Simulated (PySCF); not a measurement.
# C₅H₈O: runs on many settings

Which settings matter for C₅H₈O (`C=C[C@@H](C)C=O`)?

Computed with PySCF 2.14.0, with density-fitted response routines of our own, on a single molecule, in the gas phase or a continuum. Atoms count from 0, in the outputs and in this text.

**1. Starting geometry**

14 atoms, charge 0, multiplicity 1; geometry from: GFN2-xTB.

Bonds of the start (Å): C0–C1 1.32, C1–C2 1.50, C2–C3 1.53, C2–C4 1.51, C4–O5 1.20, C0–H6 1.08, C0–H7 1.08, C1–H8 1.08, C2–H9 1.10, C3–H10 1.09, C3–H11 1.09, C3–H12 1.09, C4–H13 1.11.

**2. Spin-spin couplings: wB97X-D/6-31G-J**

The job: settings as JSON, then the geometry in Å.

```
{"job": {"kind": "j", "xc": "wB97X-D", "basis": "6-31G-J", "scf": {"aux": "def2-qzvpp-jkfit"}}, "charge": 0, "multiplicity": 1}
C      2.145249    -0.326345    -0.159626
C      0.938370     0.077545    -0.507900
C     -0.295756    -0.104156     0.332117
C     -1.096102     1.191188     0.432606
C     -1.114990    -1.212328    -0.290580
O     -2.227475    -1.103837    -0.718407
H      2.332668    -0.821434     0.779348
H      3.001262    -0.171033    -0.793606
H      0.773722     0.576256    -1.453191
H      0.001846    -0.452913     1.327918
H     -0.477895     1.986034     0.842635
H     -1.449190     1.488782    -0.551921
H     -1.962078     1.048811     1.073981
H     -0.570309    -2.177044    -0.335540
```

Method: wB97X-D/6-31G-J indirect spin-spin coupling, non-relativistic, gas phase.

The run is started by

```
$ OMP_NUM_THREADS=1 python probes_run.py task.json out
```

The driver reads the jobs from task.json and runs them one after another.

The log of the run:

```text
final grid: 110224 points
cycle   1  E = -270.2624917014  dE =  1.003e+00  |g| = 8.168e-01  |ddm| = 3.369e+00
cycle   2  E = -270.0630210022  dE =  1.995e-01  |g| = 1.378e+00  |ddm| = 2.252e+00
cycle   3  E = -270.4112056612  dE = -3.482e-01  |g| = 5.594e-02  |ddm| = 1.459e+00
cycle   4  E = -270.4119482817  dE = -7.426e-04  |g| = 3.398e-02  |ddm| = 8.777e-02
cycle   5  E = -270.4122293616  dE = -2.811e-04  |g| = 6.454e-03  |ddm| = 4.744e-02
cycle   6  E = -270.4122422224  dE = -1.286e-05  |g| = 3.225e-03  |ddm| = 1.625e-02
cycle   7  E = -270.4122453441  dE = -3.122e-06  |g| = 7.388e-04  |ddm| = 6.054e-03
cycle   8  E = -270.4122455567  dE = -2.126e-07  |g| = 2.754e-04  |ddm| = 2.010e-03
cycle   9  E = -270.4122455832  dE = -2.641e-08  |g| = 4.866e-05  |ddm| = 5.995e-04
cycle  10  E = -270.4122455841  dE = -9.591e-10  |g| = 1.473e-05  |ddm| = 1.147e-04
converged SCF energy = -270.4122455841

Indirect spin-spin couplings (Hz)
  i      j    bonds     total        FC       PSO       DSO        SD
  0 C    1 C    1     69.048    78.904   -10.018     0.162         -
  0 C    2 C    2      0.801     1.196    -0.370    -0.024         -
  0 C    3 C    3      3.261     3.187     0.138    -0.063         -
  0 C    4 C    3      2.570     2.562     0.025    -0.017         -
  0 C    6 H    1    145.423   144.403     0.297     0.723         -
  0 C    7 H    1    148.008   147.019     0.312     0.677         -
  0 C    8 H    2      1.597     3.589    -1.482    -0.510         -
  0 C    9 H    3      6.735     7.029    -0.355     0.061         -
  0 C   10 H    4     -0.187    -0.176     0.092    -0.103         -
  0 C   11 H    4     -0.323    -0.204     0.166    -0.286         -
  0 C   12 H    4      0.708     0.862     0.180    -0.334         -
  1 C    2 C    1     36.057    36.908    -1.112     0.262         -
  1 C    3 C    2     -0.519    -0.444    -0.099     0.024         -
  1 C    4 C    2     -2.613    -2.627    -0.059     0.073         -
  1 C    5 O    3     -1.047    -0.894    -0.181     0.029         -
  1 C    6 H    2     -2.162     0.032    -1.717    -0.478         -
  1 C    7 H    2     -0.262     1.843    -1.604    -0.500         -
  1 C    8 H    1    148.455   147.349     0.094     1.012         -
  1 C    9 H    2     -7.057    -6.787    -0.231    -0.039         -
  1 C   10 H    3      2.491     2.370     0.013     0.108         -
  1 C   11 H    3      3.029     3.034    -0.086     0.080         -
  1 C   12 H    3      9.804    10.049     0.151    -0.397         -
  1 C   13 H    3      0.767     0.590     0.055     0.122         -
  2 C    3 C    1     30.857    30.731    -0.100     0.226         -
  2 C    4 C    1     33.187    34.760    -1.862     0.289         -
  2 C    5 O    2      0.695    -1.626     2.296     0.025         -
  2 C    6 H    3      7.420     7.544    -0.195     0.071         -
  2 C    7 H    3     10.796    11.152     0.070    -0.426         -
  2 C    8 H    2      4.259     4.347     0.008    -0.096         -
  2 C    9 H    1    122.275   120.033     1.011     1.232         -
  2 C   10 H    2     -2.726    -2.834     0.166    -0.057         -
  2 C   11 H    2     -4.797    -4.929     0.165    -0.033         -
  2 C   12 H    2     -3.801    -3.921     0.167    -0.048         -
  2 C   13 H    2     21.556    21.847    -0.238    -0.053         -
  3 C    4 C    2     -2.219    -2.143    -0.097     0.021         -
  3 C    5 O    3     -1.369    -1.538     0.172    -0.004         -
  3 C    6 H    4     -1.194    -1.107     0.111    -0.198         -
  3 C    7 H    4     -1.022    -0.884     0.141    -0.279         -
  3 C    8 H    3      3.925     3.814     0.048     0.063         -
  3 C    9 H    2     -2.516    -2.552     0.161    -0.126         -
  3 C   10 H    1    120.036   118.019     1.237     0.780         -
  3 C   11 H    1    121.290   119.340     1.120     0.830         -
  3 C   12 H    1    119.632   117.649     1.185     0.797         -
  3 C   13 H    3      2.205     2.453     0.202    -0.450         -
  4 C    5 O    1     47.327    24.432    22.995    -0.101         -
  4 C    6 H    4     -2.360    -2.320    -0.027    -0.013         -
  4 C    7 H    4     -2.444    -2.308     0.072    -0.208         -
  4 C    8 H    3      2.095     1.967     0.060     0.069         -
  4 C    9 H    2     -5.508    -5.449    -0.171     0.112         -
  4 C   10 H    3      9.528     9.784     0.141    -0.397         -
  4 C   11 H    3      2.812     2.969    -0.200     0.043         -
  4 C   12 H    3      1.516     1.638    -0.148     0.026         -
  4 C   13 H    1    164.591   164.386    -0.948     1.153         -
  5 O    6 H    5      0.275     0.009     0.125     0.141         -
  5 O    9 H    3     -1.427    -2.196     0.530     0.239         -
  5 O   10 H    4     -0.540    -0.750     0.001     0.209         -
  5 O   13 H    2     -3.234    -7.538     3.962     0.341         -
  6 H    7 H    2     -2.847    -0.965     1.455    -3.337         -
  6 H    8 H    3     14.389    16.980     0.615    -3.206         -
  6 H   11 H    5     -0.606     0.129     0.492    -1.227         -
  6 H   12 H    5     -0.754    -0.259     0.378    -0.873         -
  6 H   13 H    5      0.232     0.004    -0.174     0.401         -
  7 H    8 H    3     10.557    11.358    -0.215    -0.587         -
  7 H    9 H    4     -1.539    -0.449     0.496    -1.585         -
  7 H   10 H    5     -0.270     0.188     0.251    -0.709         -
  7 H   11 H    5     -0.498     0.051     0.347    -0.897         -
  7 H   12 H    5     -0.715     0.055     0.539    -1.308         -
  7 H   13 H    5     -0.427    -0.026     0.236    -0.638         -
  8 H    9 H    3      8.354     9.998     1.058    -2.702         -
  8 H   10 H    4     -0.241    -0.165     0.020    -0.096         -
  8 H   11 H    4      0.583    -0.215    -0.607     1.405         -
  8 H   12 H    4     -0.820     0.045     0.686    -1.551         -
  8 H   13 H    4     -0.489    -0.096     0.336    -0.728         -
  9 H   10 H    3      2.922     3.181     0.123    -0.383         -
  9 H   11 H    3     10.928    12.523     1.072    -2.668         -
  9 H   12 H    3      3.298     3.424     0.025    -0.150         -
  9 H   13 H    3      1.027     0.963     0.036     0.028         -
 10 H   11 H    2    -14.205   -12.884     1.005    -2.325         -
 10 H   12 H    2    -14.255   -12.883     1.045    -2.417         -
 10 H   13 H    4      0.293     1.240     0.823    -1.771         -
 11 H   12 H    2    -15.246   -14.043     0.973    -2.176         -
 11 H   13 H    4     -1.461    -0.435     0.631    -1.657         -
 12 H   13 H    4     -1.321    -0.372     0.602    -1.551         -
```

It took 36 s on 1 thread, shared host.

Couplings of 1 Hz or more, nine at most for each number of bonds, with means over like pairs (isotopes 13C, 1H, 17O):

```csv
pair,bonds,J (Hz),Fermi contact (Hz),dihedral (°)
C4–H13,1,164.6,164.4,–
C1–H8,1,148.5,147.3,–
C0–H7,1,148.0,147.0,–
C0–H6,1,145.4,144.4,–
C2–H9,1,122.3,120.0,–
C3–H10,1,120.3,118.3,–
C0–C1,1,69.0,78.9,–
C4–O5,1,47.3,24.4,–
C1–C2,1,36.1,36.9,–
C2–H13,2,21.6,21.8,–
H10–H11,2,-14.6,-13.3,–
C1–H9,2,-7.1,-6.8,–
C4–H9,2,-5.5,-5.4,–
C2–H8,2,4.3,4.3,–
C2–H10,2,-3.8,-3.9,–
O5–H13,2,-3.2,-7.5,–
H6–H7,2,-2.8,-1.0,–
C1–C4,2,-2.6,-2.6,–
H6–H8,3,14.4,17.0,180
C2–H7,3,10.8,11.2,-180
H7–H8,3,10.6,11.4,0
H8–H9,3,8.4,10.0,-170
C2–H6,3,7.4,7.5,0
C0–H9,3,6.7,7.0,10
H9–H10,3,5.7,6.4,–
C1–H10,3,5.1,5.2,–
C4–H10,3,4.6,4.8,–
C4–H7,4,-2.4,-2.3,–
C4–H6,4,-2.4,-2.3,–
H7–H9,4,-1.5,-0.4,–
C3–H6,4,-1.2,-1.1,–
C3–H7,4,-1.0,-0.9,–
```

The spin-dipole term was not solved, so all couplings lack that part.

The response was solved for the nuclei of C, H alone, so couplings that need other nuclei can be missing.

Quadrupole couplings from the field gradients of the same density:

```
atom  isotope  eQq/h (MHz)     η
  O5      17O         13.2  0.49
```

**3. Indirect couplings: BHandHLYP/STO-3G in tetrahydrofuran**

The job, as its differences from that of step 2:

```diff
@@ -1,2 +1,2 @@
-{"job": {"kind": "j", "xc": "wB97X-D", "basis": "6-31G-J", "scf": {"aux": "def2-qzvpp-jkfit"}}, "charge": 0, "multiplicity": 1}
+{"job": {"kind": "j", "xc": "BHandHLYP", "basis": "STO-3G", "solvent": "tetrahydrofuran"}, "charge": 0, "multiplicity": 1}
 C      2.145249    -0.326345    -0.159626
```

With the program's defaults for keys left out, this is: BHandHLYP/STO-3G indirect spin-spin coupling, non-relativistic, IEF-PCM tetrahydrofuran.

The log of the run:

```text
coarse grid: 11480 points
cycle   1  E = -266.8366475234  dE =  1.085e+00  |g| = 6.046e-01  |ddm| = 4.704e+00
cycle   2  E = -266.7772972953  dE =  5.935e-02  |g| = 8.539e-01  |ddm| = 1.648e+00
cycle   3  E = -266.9699651701  dE = -1.927e-01  |g| = 4.363e-02  |ddm| = 8.964e-01
cycle   4  E = -266.9705457030  dE = -5.805e-04  |g| = 2.078e-02  |ddm| = 8.012e-02
cycle   5  E = -266.9706742667  dE = -1.286e-04  |g| = 6.347e-03  |ddm| = 3.153e-02
cycle   6  E = -266.9706867736  dE = -1.251e-05  |g| = 1.661e-03  |ddm| = 9.336e-03
cycle   7  E = -266.9706877572  dE = -9.837e-07  |g| = 4.348e-04  |ddm| = 2.991e-03
final grid: 110224 points
cycle   8  E = -266.9577782797  dE = -3.666e-06  |g| = 2.329e-03  |ddm| = 8.203e-03
cycle   9  E = -266.9577782897  dE = -9.996e-09  |g| = 2.411e-03  |ddm| = 5.479e-03
cycle  10  E = -266.9577799084  dE = -1.619e-06  |g| = 2.390e-04  |ddm| = 2.812e-03
cycle  11  E = -266.9577799259  dE = -1.748e-08  |g| = 3.677e-05  |ddm| = 3.138e-04
cycle  12  E = -266.9577799265  dE = -5.709e-10  |g| = 1.887e-05  |ddm| = 7.166e-05
converged SCF energy = -266.9577799265

Indirect spin-spin couplings (Hz)
  i      j    bonds     total        FC       PSO       DSO        SD
  0 C    1 C    1     69.403    77.344    -8.121     0.180         -
  0 C    2 C    2     -5.426    -5.173    -0.230    -0.024         -
  0 C    3 C    3      3.711     3.746     0.029    -0.063         -
  0 C    4 C    3      5.509     5.521     0.005    -0.017         -
  0 C    6 H    1    140.308   140.050    -0.520     0.779         -
  0 C    7 H    1    141.037   140.818    -0.523     0.742         -
  0 C    8 H    2    -14.947   -12.785    -1.655    -0.507         -
  0 C    9 H    3      3.655     3.964    -0.370     0.061         -
  0 C   10 H    4     -0.686    -0.579    -0.003    -0.104         -
  0 C   11 H    4     -0.765    -0.499     0.022    -0.287         -
  0 C   12 H    4      0.300     0.598     0.038    -0.336         -
  0 C   13 H    4      0.210     0.212    -0.041     0.039         -
  1 C    2 C    1     35.904    36.811    -1.175     0.268         -
  1 C    3 C    2     -4.137    -4.134    -0.029     0.025         -
  1 C    4 C    2     -8.330    -8.372    -0.033     0.075         -
  1 C    5 O    3     -0.738    -0.734    -0.029     0.025         -
  1 C    6 H    2    -16.569   -14.400    -1.694    -0.475         -
  1 C    7 H    2    -15.312   -13.128    -1.685    -0.499         -
  1 C    8 H    1    140.421   139.969    -0.616     1.069         -
  1 C    9 H    2     -8.813    -8.557    -0.218    -0.038         -
  1 C   10 H    3      1.590     1.431     0.054     0.106         -
  1 C   11 H    3      1.520     1.438    -0.001     0.083         -
  1 C   12 H    3      4.820     5.102     0.116    -0.397         -
  1 C   13 H    3      0.525     0.360     0.045     0.121         -
  2 C    3 C    1     29.890    30.290    -0.626     0.227         -
  2 C    4 C    1     31.604    32.446    -1.140     0.298         -
  2 C    5 O    2      1.407     0.258     1.130     0.019         -
  2 C    6 H    3      4.975     5.021    -0.115     0.070         -
  2 C    7 H    3      7.970     8.409    -0.010    -0.429         -
  2 C    8 H    2     -2.399    -2.177    -0.125    -0.097         -
  2 C    9 H    1    115.732   114.675    -0.165     1.222         -
  2 C   10 H    2     -4.859    -4.817     0.020    -0.062         -
  2 C   11 H    2     -5.479    -5.455     0.013    -0.037         -
  2 C   12 H    2     -4.815    -4.775     0.012    -0.052         -
  2 C   13 H    2      9.693     9.919    -0.175    -0.050         -
  3 C    4 C    2     -2.961    -2.934    -0.049     0.022         -
  3 C    5 O    3     -0.082    -0.166     0.090    -0.006         -
  3 C    6 H    4     -1.671    -1.505     0.033    -0.199         -
  3 C    7 H    4     -1.569    -1.336     0.048    -0.280         -
  3 C    8 H    3      2.210     2.156    -0.008     0.062         -
  3 C    9 H    2     -5.076    -4.946    -0.000    -0.130         -
  3 C   10 H    1    113.186   112.563    -0.146     0.769         -
  3 C   11 H    1    112.174   111.508    -0.154     0.821         -
  3 C   12 H    1    111.524   110.880    -0.146     0.789         -
  3 C   13 H    3      2.338     2.713     0.076    -0.451         -
  4 C    5 O    1     22.865    11.065    11.950    -0.150         -
  4 C    6 H    4     -2.606    -2.628     0.034    -0.011         -
  4 C    7 H    4     -2.852    -2.710     0.066    -0.208         -
  4 C    8 H    3      2.549     2.412     0.072     0.066         -
  4 C    9 H    2     -9.826    -9.955     0.013     0.116         -
  4 C   10 H    3      5.076     5.400     0.073    -0.397         -
  4 C   11 H    3      1.382     1.529    -0.190     0.043         -
  4 C   12 H    3      0.864     0.987    -0.148     0.025         -
  4 C   13 H    1    141.471   140.918    -0.682     1.235         -
  5 O    6 H    5      0.314     0.033     0.146     0.135         -
  5 O    7 H    5      0.178    -0.022     0.059     0.142         -
  5 O    9 H    3     -1.325    -2.008     0.457     0.226         -
  5 O   10 H    4      0.291    -0.001     0.084     0.207         -
  5 O   11 H    4      0.151     0.066     0.179    -0.093         -
  5 O   13 H    2      3.614    -0.415     3.723     0.306         -
  6 H    7 H    2     -9.322    -6.652     0.694    -3.364         -
  6 H    8 H    3     18.473    21.733    -0.034    -3.226         -
  6 H   11 H    5     -0.837     0.167     0.232    -1.236         -
  6 H   12 H    5     -0.789    -0.088     0.179    -0.880         -
  6 H   13 H    5      0.188    -0.113    -0.105     0.406         -
  7 H    8 H    3     11.377    12.371    -0.382    -0.612         -
  7 H    9 H    4     -3.096    -1.654     0.157    -1.599         -
  7 H   10 H    5     -0.269     0.342     0.103    -0.714         -
  7 H   11 H    5     -0.590     0.171     0.144    -0.905         -
  7 H   12 H    5     -0.770     0.301     0.246    -1.317         -
  7 H   13 H    5     -0.668    -0.128     0.100    -0.640         -
  8 H    9 H    3      8.884    11.104     0.499    -2.719         -
  8 H   10 H    4     -0.425    -0.343     0.022    -0.104         -
  8 H   11 H    4      0.893    -0.210    -0.305     1.408         -
  8 H   12 H    4     -1.502    -0.299     0.358    -1.562         -
  8 H   13 H    4     -0.528     0.020     0.188    -0.736         -
  9 H   10 H    3      1.955     2.319     0.044    -0.408         -
  9 H   11 H    3      9.918    12.035     0.570    -2.687         -
  9 H   12 H    3      2.443     2.635    -0.018    -0.174         -
  9 H   13 H    3      1.114     1.125    -0.032     0.021         -
 10 H   11 H    2    -15.927   -14.061     0.512    -2.378         -
 10 H   12 H    2    -15.988   -14.054     0.535    -2.469         -
 10 H   13 H    4      0.567     1.930     0.417    -1.780         -
 11 H   12 H    2    -16.363   -14.623     0.491    -2.231         -
 11 H   13 H    4     -1.649    -0.276     0.295    -1.668         -
 12 H   13 H    4     -1.586    -0.306     0.281    -1.561         -
```

Wall time 14 s (1 thread, shared host).

The basis is not made for couplings: without tight functions at the nuclei these values are rough.

Key values: J(C4,H13) 141.5 Hz, J(C0,H7) 141.0 Hz, J(C1,H8) 140.4 Hz (means over like pairs).

[end of part 1 of 2]
